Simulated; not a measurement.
# NClO: geometry and frequencies at several levels

Aim: geometry and frequencies at several levels, for NClO, with the cost of each level.

Program: an electronic-structure code. Level of theory: the levels named in each step. These are calculated values, not measurements.

### Step 1. Starting point

Bond lengths: O1–N2 1.163 Å, N2–Cl3 1.792 Å. Angles: O1–N2–Cl3 115.6°.

Structure file:

```xyz
3

O    -1.5522   -0.2094   -0.0056
N    -0.6831    0.5638   -0.0056
Cl    0.9704   -0.1282    0.0047
```

### Step 2. A rough first relaxation, PBE-D4/def2-SVP

This run stands in another session on the same molecule. It ended at:

```xyz
3

O    -1.5994   -0.2033   -0.0058
N    -0.7689    0.5880   -0.0060
Cl    1.1033   -0.1586    0.0054
```

### Step 3. Relaxation, HF/STO-3G

Contents of input.yaml:

```yaml
crystal:
  periodic: [false, false, false]
  atoms:
    - { symbol: O, position_ang: [-1.59938381, -0.2033273, -0.0058495] }
    - { symbol: "N", position_ang: [-0.76893502, 0.588008, -0.00604994] }
    - { symbol: Cl, position_ang: [1.10333883, -0.15855069, 0.00544944] }
basis:
  gaussian: { orbitals: STO-3G }
hamiltonian:
  xc: hf
relax:
  f_tol: 0.002
  max_steps: 150
```

On the command line:

```console
$ dft run input.yaml --threads 2 --pin off --max-ram 5120MiB --backend cpu --events-out ev --progress --plain --runs-dir out
```

The log of the run (excerpt; [...] marks lines left out):

```text
Warning: RAYON_NUM_THREADS=2 ignored (pool sized by the plan → 2); use --threads N
[...]
Functional definition: HF
[...]
259 factors; integrals over basis functions are off by at most 6.2e-6 eV
[...]
mean field -15838.67191697 eV, -582.0604571112 hartree, gradient 1.9e-5 eV, S^2 0.000000; 0 other end points of the search recorded, 0 dependent functions left out
[...]
reference -15838.67191697 eV, -582.0604571112 hartree; 16, 16 occupied and 3, 3 virtual orbitals, 259 factors
relax step   1: F+E_penalty+E_count = -15838.67191697 eV  Δ(F+E_penalty+E_count) = +0.000e0 eV  max|allowed force component| = 5.993e0 eV/Å  Δτ_max = 0.0000 Å  (31 SCF iters, accepted)
[...]
relax step   5: F+E_penalty+E_count = -15839.03778564 eV  Δ(F+E_penalty+E_count) = -6.319e-6 eV  max|allowed force component| = 4.665e-3 eV/Å  Δτ_max = 0.0006 Å  (32 SCF iters, accepted)
[...]
relax step   6: F+E_penalty+E_count = -15839.03778594 eV  Δ(F+E_penalty+E_count) = -2.976e-7 eV  max|allowed force component| = 2.099e-5 eV/Å  Δτ_max = 0.0001 Å  (31 SCF iters, accepted)
259 factors; integrals over basis functions are off by at most 6.3e-6 eV
[...]
mean field -15839.03778594 eV, -582.0739025477 hartree, gradient 1.6e-5 eV, S^2 0.000000; 1 other end points of the search recorded, 0 dependent functions left out
[...]
reference -15839.03778594 eV, -582.0739025477 hartree; 16, 16 occupied and 3, 3 virtual orbitals, 259 factors
Total energy: -15839.03778594 eV, -582.0739025477 hartree
Atom 0 at    -1.557083    -0.238234    -0.005504 Å, force    -0.000019    -0.000008    -0.000000 eV/Å
Atom 1 at    -0.704453     0.610441    -0.005881 Å, force    -0.000002     0.000014    -0.000000 eV/Å
Atom 2 at     0.996556    -0.146077     0.004936 Å, force     0.000021    -0.000005     0.000000 eV/Å
Dipole moment:    -0.324369     0.028437    -0.001516 e Å
```

Run time: 1.8 s. Hardware: 2 threads of Arm Neoverse N1, shared host; peak memory 0.084 GiB.

Step by step:

| step | energy from step 1 (eV) | largest force component (eV/Å) |
| --- | --- | --- |
| 1 | 0.0000 | 5.9927 |
| 2 | -0.3275 | 1.0572 |
| 3 | -0.3627 | 0.4021 |
| 4 | -0.3659 | 0.0202 |
| 5 | -0.3659 | 0.0047 |
| 6 | -0.3659 | 0.0000 |

Step 1 is the start.

Before: Bond lengths: O1–N2 1.147 Å, N2–Cl3 2.016 Å. Angles: O1–N2–Cl3 114.6°.

After: Bond lengths: O1–N2 1.203 Å, N2–Cl3 1.862 Å. Angles: O1–N2–Cl3 111.2°.

### Step 4. Frequencies, HF/STO-3G

Contents of input.yaml:

```yaml
crystal:
  periodic: [false, false, false]
  atoms:
    - { symbol: O, position_ang: [-1.55708312, -0.23823429, -0.0055045] }
    - { symbol: "N", position_ang: [-0.7044529, 0.61044104, -0.00588126] }
    - { symbol: Cl, position_ang: [0.99655601, -0.14607674, 0.00493576] }
basis:
  gaussian: { orbitals: STO-3G }
hamiltonian:
  xc: hf
phonons: {}
```

On the command line:

```console
$ dft run input.yaml --threads 2 --pin off --max-ram 5120MiB --backend cpu --events-out ev --progress --plain --runs-dir out
```

The log of the run (excerpt; [...] marks lines left out):

```text
Warning: RAYON_NUM_THREADS=2 ignored (pool sized by the plan → 2); use --threads N
[...]
[... 1 set-up line as earlier in the session ...]
[...]
261 factors; integrals over basis functions are off by at most 3.5e-6 eV
[...]
mean field -15839.03780187 eV, -582.0739031332 hartree, gradient 1.8e-5 eV, S^2 0.000000; 0 other end points of the search recorded, 0 dependent functions left out
[...]
reference -15839.03780187 eV, -582.0739031332 hartree; 16, 16 occupied and 3, 3 virtual orbitals, 261 factors
[...]
261 factors; integrals over basis functions are off by at most 3.5e-6 eV
[...]
mean field -15839.03762058 eV, -582.0738964708 hartree, gradient 2.1e-6 eV, S^2 0.000000; 0 other end points of the search recorded, 0 dependent functions left out
[...]
reference -15839.03762058 eV, -582.0738964708 hartree; 16, 16 occupied and 3, 3 virtual orbitals, 261 factors
[...]
261 factors; integrals over basis functions are off by at most 3.5e-6 eV
[...]
mean field -15839.03776875 eV, -582.0739019163 hartree, gradient 2.8e-6 eV, S^2 0.000000; 0 other end points of the search recorded, 0 dependent functions left out
[...]
reference -15839.03776875 eV, -582.0739019163 hartree; 16, 16 occupied and 3, 3 virtual orbitals, 261 factors
[...]
261 factors; integrals over basis functions are off by at most 3.5e-6 eV
mean field -15839.03776877 eV, -582.0739019169 hartree, gradient 2.9e-6 eV, S^2 0.000000; 0 other end points of the search recorded, 0 dependent functions left out
[...]
reference -15839.03776877 eV, -582.0739019169 hartree; 16, 16 occupied and 3, 3 virtual orbitals, 261 factors
Total energy: -15839.03780187 eV, -582.0739031332 hartree
Atom 0 at    -1.557083    -0.238234    -0.005504 Å, force     0.000017    -0.000041     0.000000 eV/Å
Atom 1 at    -0.704453     0.610441    -0.005881 Å, force     0.000012     0.000058    -0.000000 eV/Å
Atom 2 at     0.996556    -0.146077     0.004936 Å, force    -0.000029    -0.000016    -0.000000 eV/Å
Dipole moment:    -0.324371     0.028437    -0.001516 e Å
Vibrations: 509.87 842.61 2002.70 cm⁻¹, zero-point energy 0.207994 eV
```

It took 1.8 s on 2 threads of Arm Neoverse N1, shared host; peak memory 0.067 GiB.

Harmonic frequencies (cm⁻¹; negative: imaginary): 510, 843, 2003.

### Step 5. Relaxation, HF/6-31G*

Contents of input.yaml:

```yaml
crystal:
  periodic: [false, false, false]
  atoms:
    - { symbol: O, position_ang: [-1.59938381, -0.2033273, -0.0058495] }
    - { symbol: "N", position_ang: [-0.76893502, 0.588008, -0.00604994] }
    - { symbol: Cl, position_ang: [1.10333883, -0.15855069, 0.00544944] }
basis:
  gaussian: { orbitals: "6-31G*" }
hamiltonian:
  xc: hf
relax:
  f_tol: 0.002
  max_steps: 150
```

On the command line:

```console
$ dft run input.yaml --threads 2 --pin off --max-ram 5120MiB --backend cpu --events-out ev --progress --plain --runs-dir out
```

The log of the run (excerpt; [...] marks lines left out):

```text
Warning: RAYON_NUM_THREADS=2 ignored (pool sized by the plan → 2); use --threads N
[...]
[... 1 set-up line as earlier in the session ...]
[...]
484 factors; integrals over basis functions are off by at most 1.8e-4 eV
[...]
mean field -16018.61766693 eV, -588.6733414506 hartree, gradient 1.9e-5 eV, S^2 0.000000; 0 other end points of the search recorded, 0 dependent functions left out
[...]
reference -16018.61766693 eV, -588.6733414506 hartree; 16, 16 occupied and 33, 33 virtual orbitals, 484 factors
relax step   1: F+E_penalty+E_count = -16018.61766693 eV  Δ(F+E_penalty+E_count) = +0.000e0 eV  max|allowed force component| = 4.108e0 eV/Å  Δτ_max = 0.0000 Å  (36 SCF iters, accepted)
[...]
relax step   6: F+E_penalty+E_count = -16018.78128511 eV  Δ(F+E_penalty+E_count) = -4.925e-5 eV  max|allowed force component| = 8.057e-3 eV/Å  Δτ_max = 0.0016 Å  (30 SCF iters, accepted)
[...]
relax step   7: F+E_penalty+E_count = -16018.78128560 eV  Δ(F+E_penalty+E_count) = -4.899e-7 eV  max|allowed force component| = 4.534e-5 eV/Å  Δτ_max = 0.0001 Å  (20 SCF iters, accepted)
484 factors; integrals over basis functions are off by at most 3.2e-4 eV
[...]
mean field -16018.78128560 eV, -588.6793543259 hartree, gradient 2.4e-5 eV, S^2 0.000000; 1 other end points of the search recorded, 0 dependent functions left out
[...]
reference -16018.78128560 eV, -588.6793543259 hartree; 16, 16 occupied and 33, 33 virtual orbitals, 484 factors
Total energy: -16018.78128560 eV, -588.6793543259 hartree
Atom 0 at    -1.538279    -0.203862    -0.005587 Å, force     0.000045    -0.000023     0.000000 eV/Å
Atom 1 at    -0.744197     0.579671    -0.005905 Å, force    -0.000017     0.000042    -0.000000 eV/Å
Atom 2 at     1.017497    -0.149679     0.005042 Å, force    -0.000028    -0.000019    -0.000000 eV/Å
Dipole moment:    -0.368905     0.100130    -0.002044 e Å
```

Wall time 4.1 s (2 threads of Arm Neoverse N1, shared host); peak memory 0.092 GiB.

Step by step:

| step | E - E(step 1) (eV) | largest force component (eV/Å) |
| --- | --- | --- |
| 1 | 0.0000 | 4.1082 |
| 2 | -0.1465 | 0.7880 |
| 3 | -0.1586 | 0.3397 |
| 4 | -0.1614 | 0.2054 |
| 5 | -0.1636 | 0.0474 |
| 6 | -0.1636 | 0.0081 |
| 7 | -0.1636 | 0.0000 |

Step 1 is the start.

Before: Bond lengths: O1–N2 1.147 Å, N2–Cl3 2.016 Å. Angles: O1–N2–Cl3 114.6°.

After: Bond lengths: O1–N2 1.116 Å, N2–Cl3 1.907 Å. Angles: O1–N2–Cl3 112.9°.

### Step 6. Frequencies, HF/6-31G*

Contents of input.yaml:

```yaml
crystal:
  periodic: [false, false, false]
  atoms:
    - { symbol: O, position_ang: [-1.53827942, -0.20386191, -0.00558674] }
    - { symbol: "N", position_ang: [-0.7441971, 0.5796714, -0.00590522] }
    - { symbol: Cl, position_ang: [1.01749653, -0.14967948, 0.00504196] }
basis:
  gaussian: { orbitals: "6-31G*" }
hamiltonian:
  xc: hf
phonons: {}
```

On the command line:

```console
$ dft run input.yaml --threads 2 --pin off --max-ram 5120MiB --backend cpu --events-out ev --progress --plain --runs-dir out
```

The log of the run (excerpt; [...] marks lines left out):

```text
Warning: RAYON_NUM_THREADS=2 ignored (pool sized by the plan → 2); use --threads N
[...]
[... 1 set-up line as earlier in the session ...]
[...]
482 factors; integrals over basis functions are off by at most 1.1e-4 eV
[...]
mean field -16018.78126538 eV, -588.6793535830 hartree, gradient 2.2e-5 eV, S^2 0.000000; 0 other end points of the search recorded, 0 dependent functions left out
[...]
reference -16018.78126538 eV, -588.6793535830 hartree; 16, 16 occupied and 33, 33 virtual orbitals, 482 factors
[...]
482 factors; integrals over basis functions are off by at most 1.1e-4 eV
[...]
mean field -16018.78106209 eV, -588.6793461120 hartree, gradient 2.1e-6 eV, S^2 0.000000; 0 other end points of the search recorded, 0 dependent functions left out
[...]
reference -16018.78106209 eV, -588.6793461120 hartree; 16, 16 occupied and 33, 33 virtual orbitals, 482 factors
[...]
482 factors; integrals over basis functions are off by at most 1.1e-4 eV
[...]
mean field -16018.78125314 eV, -588.6793531330 hartree, gradient 1.8e-6 eV, S^2 0.000000; 0 other end points of the search recorded, 0 dependent functions left out
[...]
reference -16018.78125314 eV, -588.6793531330 hartree; 16, 16 occupied and 33, 33 virtual orbitals, 482 factors
[...]
482 factors; integrals over basis functions are off by at most 1.1e-4 eV
mean field -16018.78125323 eV, -588.6793531365 hartree, gradient 2.4e-6 eV, S^2 0.000000; 0 other end points of the search recorded, 0 dependent functions left out
[...]
reference -16018.78125323 eV, -588.6793531365 hartree; 16, 16 occupied and 33, 33 virtual orbitals, 482 factors
Total energy: -16018.78126538 eV, -588.6793535830 hartree
Atom 0 at    -1.538279    -0.203862    -0.005587 Å, force     0.000070     0.000009     0.000000 eV/Å
Atom 1 at    -0.744197     0.579671    -0.005905 Å, force    -0.000033     0.000006    -0.000000 eV/Å
Atom 2 at     1.017497    -0.149679     0.005042 Å, force    -0.000037    -0.000015    -0.000000 eV/Å
Dipole moment:    -0.368905     0.100131    -0.002044 e Å
Vibrations: 321.22 679.93 2105.75 cm⁻¹, zero-point energy 0.192603 eV
```

Wall time 4.8 s (2 threads of Arm Neoverse N1, shared host); peak memory 0.08 GiB.

Harmonic frequencies (cm⁻¹; negative: imaginary): 321, 680, 2106.

### Step 7. Relaxation, LDA/def2-SVP

Contents of input.yaml:

```yaml
crystal:
  periodic: [false, false, false]
  atoms:
    - { symbol: O, position_ang: [-1.59938381, -0.2033273, -0.0058495] }
    - { symbol: "N", position_ang: [-0.76893502, 0.588008, -0.00604994] }
    - { symbol: Cl, position_ang: [1.10333883, -0.15855069, 0.00544944] }
basis:
  gaussian: { orbitals: def2-SVP }
hamiltonian:
  xc: lda
relax:
  f_tol: 0.002
  max_steps: 150
```

On the command line:

```console
$ dft run input.yaml --threads 2 --pin off --max-ram 5120MiB --backend cpu --events-out ev --progress --plain --runs-dir out
```

The log of the run (excerpt; [...] marks lines left out):

```text
Warning: RAYON_NUM_THREADS=2 ignored (pool sized by the plan → 2); use --threads N
[...]
Functional definition: SPW92
[...]
510 factors; their error is unknown
[...]
mean field -15983.90842204 eV, -587.3978002277 hartree, gradient 4.6e-5 eV, S^2 0.000000; 0 other end points of the search recorded, 0 dependent functions left out
[...]
reference -15983.90843557 eV, -587.3978007249 hartree; 16, 16 occupied and 30, 30 virtual orbitals, 510 factors
relax step   1: F+E_penalty+E_count = -15983.90842204 eV  Δ(F+E_penalty+E_count) = +0.000e0 eV  max|allowed force component| = 7.882e-1 eV/Å  Δτ_max = 0.0000 Å  (26 SCF iters, accepted)
[...]
relax step   4: F+E_penalty+E_count = -15983.92615802 eV  Δ(F+E_penalty+E_count) = -4.592e-4 eV  max|allowed force component| = 3.068e-2 eV/Å  Δτ_max = 0.0053 Å  (29 SCF iters, accepted)
[...]
relax step   5: F+E_penalty+E_count = -15983.92616638 eV  Δ(F+E_penalty+E_count) = -8.360e-6 eV  max|allowed force component| = 1.067e-3 eV/Å  Δτ_max = 0.0003 Å  (19 SCF iters, accepted)
510 factors; their error is unknown
mean field -15983.92616638 eV, -587.3984523200 hartree, gradient 6.0e-5 eV, S^2 0.000000; 1 other end points of the search recorded, 0 dependent functions left out
[...]
reference -15983.92617983 eV, -587.3984528143 hartree; 16, 16 occupied and 30, 30 virtual orbitals, 510 factors
Total energy: -15983.92617983 eV, -587.3984528143 hartree
Atom 0 at    -1.579647    -0.203531    -0.005764 Å, force     0.000125    -0.000688     0.000004 eV/Å
Atom 1 at    -0.749529     0.580905    -0.005934 Å, force    -0.000154     0.001067    -0.000006 eV/Å
Atom 2 at     1.064196    -0.151244     0.005248 Å, force     0.000029    -0.000380     0.000002 eV/Å
Dipole moment:    -0.259661     0.012678    -0.001166 e Å
```

Run time: 2.8 s. Hardware: 2 threads of Arm Neoverse N1, shared host; peak memory 0.098 GiB.

Relaxation path:

| step | E - E(step 1) (eV) | largest force component (eV/Å) |
| --- | --- | --- |
| 1 | 0.0000 | 0.7882 |
| 2 | -0.0130 | 0.2889 |
| 3 | -0.0173 | 0.1838 |
| 4 | -0.0177 | 0.0307 |
| 5 | -0.0177 | 0.0011 |

Step 1 is the start.

Before: Bond lengths: O1–N2 1.147 Å, N2–Cl3 2.016 Å. Angles: O1–N2–Cl3 114.6°.

After: Bond lengths: O1–N2 1.142 Å, N2–Cl3 1.956 Å. Angles: O1–N2–Cl3 114.6°.

### Step 8. Frequencies, LDA/def2-SVP

Contents of input.yaml:

```yaml
crystal:
  periodic: [false, false, false]
  atoms:
    - { symbol: O, position_ang: [-1.57964735, -0.20353076, -0.00576449] }
    - { symbol: "N", position_ang: [-0.74952872, 0.58090457, -0.00593375] }
    - { symbol: Cl, position_ang: [1.06419606, -0.1512438, 0.00524823] }
basis:
  gaussian: { orbitals: def2-SVP }
hamiltonian:
  xc: lda
phonons: {}
```

On the command line:

```console
$ dft run input.yaml --threads 2 --pin off --max-ram 5120MiB --backend cpu --events-out ev --progress --plain --runs-dir out
```

The log of the run (excerpt; [...] marks lines left out):

```text
Warning: RAYON_NUM_THREADS=2 ignored (pool sized by the plan → 2); use --threads N
[...]
[... 1 set-up line as earlier in the session ...]
[...]
510 factors; their error is unknown
[...]
mean field -15983.92616644 eV, -587.3984523224 hartree, gradient 4.0e-5 eV, S^2 0.000000; 0 other end points of the search recorded, 0 dependent functions left out
[...]
reference -15983.92617988 eV, -587.3984528165 hartree; 16, 16 occupied and 30, 30 virtual orbitals, 510 factors
[...]
510 factors; their error is unknown
mean field -15983.92600130 eV, -587.3984462537 hartree, gradient 2.1e-6 eV, S^2 0.000000; 0 other end points of the search recorded, 0 dependent functions left out
[...]
reference -15983.92601475 eV, -587.3984467477 hartree; 16, 16 occupied and 30, 30 virtual orbitals, 510 factors
[...]
510 factors; their error is unknown
[...]
510 factors; their error is unknown
[...]
mean field -15983.92615413 eV, -587.3984518699 hartree, gradient 1.1e-6 eV, S^2 0.000000; 0 other end points of the search recorded, 0 dependent functions left out
[...]
reference -15983.92616757 eV, -587.3984523640 hartree; 16, 16 occupied and 30, 30 virtual orbitals, 510 factors
[...]
510 factors; their error is unknown
mean field -15983.92615398 eV, -587.3984518645 hartree, gradient 9.7e-7 eV, S^2 0.000000; 0 other end points of the search recorded, 0 dependent functions left out
[...]
reference -15983.92616742 eV, -587.3984523584 hartree; 16, 16 occupied and 30, 30 virtual orbitals, 510 factors
Total energy: -15983.92617988 eV, -587.3984528165 hartree
Atom 0 at    -1.579647    -0.203531    -0.005764 Å, force     0.000135    -0.000676     0.000004 eV/Å
Atom 1 at    -0.749529     0.580905    -0.005934 Å, force    -0.000170     0.001058    -0.000006 eV/Å
Atom 2 at     1.064196    -0.151244     0.005248 Å, force     0.000035    -0.000382     0.000002 eV/Å
Dipole moment:    -0.259662     0.012678    -0.001166 e Å
Vibrations: 349.55 629.71 1941.41 cm⁻¹, zero-point energy 0.181058 eV
```

Wall time 4 s (2 threads of Arm Neoverse N1, shared host); peak memory 0.086 GiB.

Harmonic frequencies (cm⁻¹; negative: imaginary): 350, 630, 1941.

### Step 9. Relaxation, PBE-D4/def2-SVP

Contents of input.yaml:

```yaml
crystal:
  periodic: [false, false, false]
  atoms:
    - { symbol: O, position_ang: [-1.59938381, -0.2033273, -0.0058495] }
    - { symbol: "N", position_ang: [-0.76893502, 0.588008, -0.00604994] }
    - { symbol: Cl, position_ang: [1.10333883, -0.15855069, 0.00544944] }
basis:
  gaussian: { orbitals: def2-SVP }
hamiltonian:
  xc: pbe
  dispersion: d4
relax:
  f_tol: 0.002
  max_steps: 150
```

On the command line:

```console
$ dft run input.yaml --threads 2 --pin off --max-ram 5120MiB --backend cpu --events-out ev --progress --plain --runs-dir out
```

The log of the run (excerpt; [...] marks lines left out):

```text
Warning: RAYON_NUM_THREADS=2 ignored (pool sized by the plan → 2); use --threads N
[...]
Functional definition: PBE
[...]
510 factors; their error is unknown
[...]
mean field -16042.20363435 eV, -589.5401097660 hartree, gradient 3.7e-5 eV, S^2 0.000000; 0 other end points of the search recorded, 0 dependent functions left out
[...]
reference -16042.20364874 eV, -589.5401102951 hartree; 16, 16 occupied and 30, 30 virtual orbitals, 510 factors
relax step   1: F+E_penalty+E_count = -16042.24429362 eV  Δ(F+E_penalty+E_count) = +0.000e0 eV  max|allowed force component| = 9.514e-3 eV/Å  Δτ_max = 0.0000 Å  (26 SCF iters, accepted)
[...]
relax step   2: F+E_penalty+E_count = -16042.24429448 eV  Δ(F+E_penalty+E_count) = -8.651e-7 eV  max|allowed force component| = 1.454e-3 eV/Å  Δτ_max = 0.0002 Å  (19 SCF iters, accepted)
510 factors; their error is unknown
[...]
mean field -16042.20363435 eV, -589.5401097662 hartree, gradient 2.6e-5 eV, S^2 0.000000; 1 other end points of the search recorded, 0 dependent functions left out
[...]
reference -16042.20364875 eV, -589.5401102953 hartree; 16, 16 occupied and 30, 30 virtual orbitals, 510 factors
Total energy: -16042.24430888 eV, -589.5416045277 hartree
Atom 0 at    -1.599235    -0.203452    -0.005848 Å, force    -0.001454    -0.000391    -0.000004 eV/Å
Atom 1 at    -0.768991     0.588210    -0.006051 Å, force     0.001011     0.000126     0.000004 eV/Å
Atom 2 at     1.103246    -0.158627     0.005449 Å, force     0.000443     0.000265     0.000001 eV/Å
Dipole moment:    -0.337653     0.033922    -0.001598 e Å
```

It took 1.7 s on 2 threads of Arm Neoverse N1, shared host; peak memory 0.1 GiB.

Step by step:

```
step  energy from step 1 (eV)  largest force component (eV/Å)
   1                   0.0000                          0.0095
   2                   0.0000                          0.0015
```

Step 1 is the start.

Before: Bond lengths: O1–N2 1.147 Å, N2–Cl3 2.016 Å. Angles: O1–N2–Cl3 114.6°.

After: Bond lengths: O1–N2 1.147 Å, N2–Cl3 2.016 Å. Angles: O1–N2–Cl3 114.6°.

(Part 1 of 2 ends here.)
